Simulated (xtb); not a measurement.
C3H7, charge -1, triplet, at a GFN2-xTB geometry of the parent state (a higher spin typed on purpose: for a closed-shell molecule this is an excited state). Here the upper unpaired electron sits in an orbital at about +8.5 eV, so it is unbound and only the small basis holds it on the molecule: the numbers describe the model's output, not a real bound state of the anion.

The xtb input:
```
$ xtb mol.xyz --gfn 2 --chrg -1 --uhf 2 --json

# file mol.xyz
10

C      0.00186015     0.10449024     0.56640373
C     -0.00172720     1.41771511    -0.19203030
C      0.00006446    -1.22825686    -0.25191409
H     -0.88084995     0.06118922     1.22991746
H      0.88915671     0.06252487     1.22385812
H      0.00293214    -2.12288703     0.38856881
H      0.88547984     1.38891864    -0.89834554
H     -0.89370483     1.38757606    -0.89225478
H     -0.88482823    -1.27117245    -0.89022816
H      0.88062988    -1.26984023    -0.89627193
```

Problem. What does this run give for the total energy, partial charges in atom order?

Solution. 
```
Quantity                                                                                                                     Value
-----------------------------  ---------------------------------------------------------------------------------------------------
total energy                                                                                                            -9.6893 Eh
partial charges in atom order  C1 -0.11, C2 -0.15, C3 -0.12, H4 -0.08, H5 -0.08, H6 -0.12, H7 -0.10, H8 -0.10, H9 -0.07, H10 -0.07
```
